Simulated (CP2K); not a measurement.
# C4H8O (butyraldehyde) at PBE/6-31G(d) (spherical functions)

What is the energy change on altering one bond length of C4H8O (butyraldehyde) at PBE/6-31G* (spherical functions)? 

The calculation is run with CP2K 2026.2.

**1. Starting point**

The species is C4H8O (13 atoms), meant as a singlet with charge 0. SMILES: `CCCC=O`. Geometry: relaxed at PBE0-D4/def2-TZVP. This is one conformer, not always the lowest.

Bond lengths: C1–C2 1.520 Å, C2–C3 1.518 Å, C3–C4 1.499 Å, C4–O5 1.201 Å, C1–H6 1.092 Å, C1–H7 1.094 Å, C1–H8 1.091 Å, C2–H9 1.094 Å, C2–H10 1.094 Å, C3–H11 1.099 Å, C3–H12 1.099 Å, C4–H13 1.113 Å. Some angles: C1–C2–C3 113.0°, C2–C3–C4 115.1°, C3–C4–O5 125.2°, C1–C2–H9 109.7°, C1–C2–H10 109.6°, C3–C2–H9 108.7°, C3–C2–H10 108.7°, C2–C1–H6 111.1°, C2–C1–H7 111.1°, C2–C1–H8 111.1°.

**2. The energy at PBE/6-31G(d) (spherical functions)**

Contents of molecule.xyz:

```xyz
13

C     -1.358800     0.247600     0.768800
C      0.157400     0.343500     0.817500
C      0.841700    -0.545800    -0.204400
C      0.730100    -0.083300    -1.626300
O      0.239700     0.954200    -1.979300
H     -1.817000     0.888100     1.525300
H     -1.694400    -0.776900     0.955600
H     -1.740200     0.557700    -0.205500
H      0.513100     0.070500     1.815300
H      0.465500     1.378500     0.645000
H      0.464500    -1.576800    -0.164500
H      1.919000    -0.637400    -0.005700
H      1.164600    -0.781200    -2.376600
```

Contents of mol.inp:

```
&GLOBAL
    PROJECT mol
    RUN_TYPE ENERGY
    PRINT_LEVEL MEDIUM
&END
&FORCE_EVAL
    METHOD QUICKSTEP
    &DFT
        BASIS_SET_FILE_NAME ./6_31gs.basis
        POTENTIAL_FILE_NAME POTENTIAL
        &QS
            METHOD GAPW
            EPS_DEFAULT 1.0E-10
        &END
        # plane-wave cutoff in Ry
        &MGRID
            CUTOFF 280
            REL_CUTOFF 50
            NGRIDS 4
        &END
        # no periodic images
        &POISSON
            PERIODIC NONE
            POISSON_SOLVER MULTIPOLE
        &END
        # self-consistent field
        &SCF
            SCF_GUESS ATOMIC
            EPS_SCF 1.0E-07
            MAX_SCF 150
            ADDED_MOS 3
            &DIAGONALIZATION
                ALGORITHM STANDARD
            &END
            &MIXING
                METHOD DIRECT_P_MIXING
                ALPHA 0.4
            &END
        &END
        &XC
            &XC_FUNCTIONAL
                &GGA_X_PBE
                &END
                &GGA_C_PBE
                &END
            &END
        &END
        &PRINT
            &MOMENTS
                PERIODIC F
                REFERENCE COM
                MAX_MOMENT 1
            &END
            &MO ON
                ENERGIES T
                OCCUPATION_NUMBERS T
                NDIGITS 6
                &EACH
                    QS_SCF 0
                &END
                ADD_LAST NUMERIC
            &END
            &LOWDIN ON
            &END
            &HIRSHFELD OFF
            &END
        &END
    &END
    &SUBSYS
        &CELL
            ABC 10.7 10 11.2
            PERIODIC NONE
        &END
        &TOPOLOGY
            COORD_FILE_NAME molecule.xyz
            COORD_FILE_FORMAT XYZ
            &CENTER_COORDINATES
            &END
        &END
        &KIND C
            BASIS_SET 6-31Gs
            POTENTIAL ALL
            LEBEDEV_GRID 194
            RADIAL_GRID 100
        &END
        &KIND O
            BASIS_SET 6-31Gs
            POTENTIAL ALL
            LEBEDEV_GRID 194
            RADIAL_GRID 100
        &END
        &KIND H
            BASIS_SET 6-31Gs
            POTENTIAL ALL
            LEBEDEV_GRID 194
            RADIAL_GRID 100
        &END
    &END
&END
```

Launch:

```sh
$ OMP_NUM_THREADS=1 cp2k.psmp -i mol.inp -o mol.out
```

Standard output:

```text
CP2K| version string:                                       CP2K version 2026.2
[...]
 GLOBAL| Method name                                                        CP2K
[...]
 GLOBAL| Run type                                                         ENERGY
[...]
 DFT| Spin restricted Kohn-Sham (RKS) calculation                            RKS
 DFT| Multiplicity                                                             1
[...]
 DFT| Charge                                                                   0
[...]
 FUNCTIONAL| GGA_X_PBE:
[...]
 FUNCTIONAL| GGA_C_PBE:
[...]
 QS| Method:                                                                GAPW
[...]
 QS| Density cutoff [a.u.]:                                                140.0
[...]
 QS| Relative density cutoff [a.u.]:                                        25.0
[...]
                             - Atoms:                                         13
[...]
                             - Spherical basis functions:                     86
[...]
 Number of electrons:                                                         40
[...]
     1 P_Mix/Diag. 0.40E+00    1.3     0.53019183      -232.8593822251 -2.33E+02
[...]
    17 DIIS/Diag.  0.13E-06    1.4     0.00000004      -232.1447521939 -1.19E-12
  *** SCF run converged in    17 steps ***
[...]
  Overlap energy of the core charge distribution:               0.00000860504054
  Self energy of the core charge distribution:               -200.64489837502853
  Core Hamiltonian energy:                                    -31.53365691410224
  Hartree energy:                                              72.53039496264735
  Exchange-correlation energy:                                -14.03096183505620
[...]
                     Mulliken Population Analysis
 #  Atom  Element  Kind  Atomic population                           Net charge
       1     C        1          6.493093                             -0.493093
       2     C        1          6.280542                             -0.280542
       3     C        1          6.377614                             -0.377614
       4     C        1          5.796012                              0.203988
       5     O        2          8.322264                             -0.322264
       6     H        3          0.838171                              0.161829
       7     H        3          0.848469                              0.151531
       8     H        3          0.819264                              0.180736
       9     H        3          0.848860                              0.151140
      10     H        3          0.830090                              0.169910
      11     H        3          0.826955                              0.173045
      12     H        3          0.819589                              0.180411
[...]
  Dipole moment [Debye]
    X=  0.8466796E+00 Y= -0.1765668E+01 Z=  0.1229129E+01  Total=      2.3119710
 ENERGY| Total FORCE_EVAL ( QS ) energy [hartree]           -232.144752193863667
[...]
```

Wall time 25 s (1 thread of Intel Xeon Platinum 8375C at 2.90GHz (Ice Lake), shared host); peak memory 0.7 GiB.

**3. The distorted shape**

Contents of molecule.xyz:

```xyz
13

C     -1.057042     1.072393     0.736880
C      0.459158     1.168293     0.785580
C      1.143458     0.278993    -0.236320
C      1.031858     0.741493    -1.658220
O      0.541458     1.778993    -2.011220
H     -1.515242     1.712893     1.493380
H     -1.392642     0.047893     0.923680
H     -1.438442     1.382493    -0.237420
H      0.814858     0.895293     1.783380
H      0.767258     2.203293     0.613080
H      0.464500    -1.576800    -0.164500
H      2.220758     0.187393    -0.037620
H      1.466358     0.043593    -2.408520
```

Contents of job.inp:

```
&global
 project job
 run_type ENERGY
 print_level MEDIUM
&end global
&force_eval
 method QS
 &dft
  basis_set_file_name ./6_31gs.basis
  potential_file_name POTENTIAL
  &qs
   method GAPW
   eps_default 1.0E-10
  &end qs
  # real-space grids
  &mgrid
   cutoff 280
   rel_cutoff 50
   ngrids 4
  &end mgrid
  &poisson
   periodic NONE
   poisson_solver MULTIPOLE
  &end poisson
  &scf
   scf_guess ATOMIC
   eps_scf 1.0E-07
   max_scf 150
   added_mos 3
   &diagonalization
    algorithm STANDARD
   &end diagonalization
   &mixing
    method PULAY_MIXING
    alpha 0.3
    nbuffer 4
   &end mixing
  &end scf
  # exchange and correlation
  &xc
   &xc_functional
    &gga_x_pbe
    &end gga_x_pbe
    &gga_c_pbe
    &end gga_c_pbe
   &end xc_functional
  &end xc
  # extra output
  &print
   &moments
    periodic F
    reference COM
    max_moment 1
   &end moments
   &mo ON
    energies T
    occupation_numbers T
    ndigits 6
    &each
     qs_scf 0
    &end each
    add_last NUMERIC
   &end mo
   &lowdin ON
   &end lowdin
   &hirshfeld OFF
   &end hirshfeld
  &end print
 &end dft
 # atoms, cell and kinds
 &subsys
  &cell
   abc 10.7 10.8 11.2
   periodic NONE
  &end cell
  &topology
   coord_file_name molecule.xyz
   coord_file_format XYZ
   &center_coordinates
   &end center_coordinates
  &end topology
  &kind C
   basis_set 6-31Gs
   potential ALL
   lebedev_grid 194
   radial_grid 100
  &end kind
  &kind O
   basis_set 6-31Gs
   potential ALL
   lebedev_grid 194
   radial_grid 100
  &end kind
  &kind H
   basis_set 6-31Gs
   potential ALL
   lebedev_grid 194
   radial_grid 100
  &end kind
 &end subsys
&end force_eval
```

Launch:

```sh
$ OMP_NUM_THREADS=1 cp2k.psmp -i job.inp -o job.out
```

Standard output, shortened:

```text
CP2K| version string:                                       CP2K version 2026.2
[...]
 GLOBAL| Method name                                                        CP2K
[...]
 GLOBAL| Run type                                                         ENERGY
[...]
 DFT| Spin restricted Kohn-Sham (RKS) calculation                            RKS
 DFT| Multiplicity                                                             1
[...]
 DFT| Charge                                                                   0
[...]
 FUNCTIONAL| GGA_X_PBE:
[...]
 FUNCTIONAL| GGA_C_PBE:
[...]
 QS| Method:                                                                GAPW
[...]
 QS| Density cutoff [a.u.]:                                                140.0
[...]
 QS| Relative density cutoff [a.u.]:                                        25.0
[...]
                             - Atoms:                                         13
[...]
                             - Spherical basis functions:                     86
[...]
 Number of electrons:                                                         40
[...]
     1 NoMix/Diag. 0.30E+00    1.5     0.52726360      -232.6627788981 -2.33E+02
[...]
    30 Pulay/Diag. 0.30E+00    2.7     0.00000007      -232.0348832080  5.64E-07
  *** SCF run converged in    30 steps ***
[...]
  Overlap energy of the core charge distribution:               0.00000790214252
  Self energy of the core charge distribution:               -200.64489837502853
  Core Hamiltonian energy:                                    -31.89310283327531
  Hartree energy:                                              72.86844379588702
  Exchange-correlation energy:                                -13.86735605224698
[...]
                     Mulliken Population Analysis
 #  Atom  Element  Kind  Atomic population                           Net charge
       1     C        1          6.486125                             -0.486125
       2     C        1          6.308377                             -0.308377
       3     C        1          6.188873                             -0.188873
       4     C        1          5.814466                              0.185534
       5     O        2          8.316448                             -0.316448
[...]
  Dipole moment [Debye]
    X=  0.9667935E+00 Y= -0.7442921E+00 Z=  0.1286367E+01  Total=      1.7729636
 ENERGY| Total FORCE_EVAL ( QS ) energy [hartree]           -232.034883207972399
[...]
```

It took 59 s on 1 thread of Intel Xeon Platinum 8375C at 2.90GHz (Ice Lake), shared host; peak memory 1 GiB.

**4. Results**

Level: PBE/6-31G* (spherical functions).

| quantity | value |
| --- | --- |
| first shape: total energy | -232.14475 Eh |
| first shape: dipole moment | 2.31 D |
| first shape: HOMO energy | -5.45 eV |
| first shape: LUMO energy | -1.38 eV |
| first shape: HOMO–LUMO gap | 4.07 eV |
| distorted shape: total energy | -232.03488 Eh |
| distorted shape: dipole moment | 1.77 D |
| distorted shape: HOMO energy | -5.69 eV |
| distorted shape: LUMO energy | -3.11 eV |
| distorted shape: HOMO–LUMO gap | 2.58 eV |
| energy change with the C3–H11 bond stretched from 1.099 to 1.977 Å | 2.990 eV |

In words: One bond (distorted shape) is far stretched, which a spin-restricted single reference describes badly; a broken-symmetry solution may lie lower. With the C3–H11 bond stretched from 1.099 to 1.977 Å the energy rises by 2.99 eV (288 kJ/mol). The first shape isn't relaxed at this level, so the change isn't measured from a minimum. A restricted reference can't describe the breaking bond well at this length.
